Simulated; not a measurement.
Rock-salt SnTe (cubic form, which distorts at low temperature) was calculated with HSE06-D3(BJ) (PAW).

Numerical settings: plane-wave cutoff 460 eV, 8×8×8 k mesh, Fermi–Dirac smearing 0.01 eV, scalar-relativistic PAW data made under PBE.

Response to compression and expansion:

| V (Å³/atom) | P (GPa) | direct gap at Γ (eV) |
|---|---|---|
| 28.762 | 2.93 | 6.853 |
| 29.519 | 1.35 | 6.716 |
| 30.276 | 0.06 | 6.582 |
| 31.236 | -1.39 | 6.417 |
| 31.790 | -2.15 | 6.325 |

The fundamental gap (0.01 eV at the equilibrium volume, with added k points) lies elsewhere than Γ–Γ.

Note: symmetry holds this phase in the static calculation, where it need not be a minimum.

Spin–orbit coupling is not included; it can close the smallest gap of 0.01 eV.
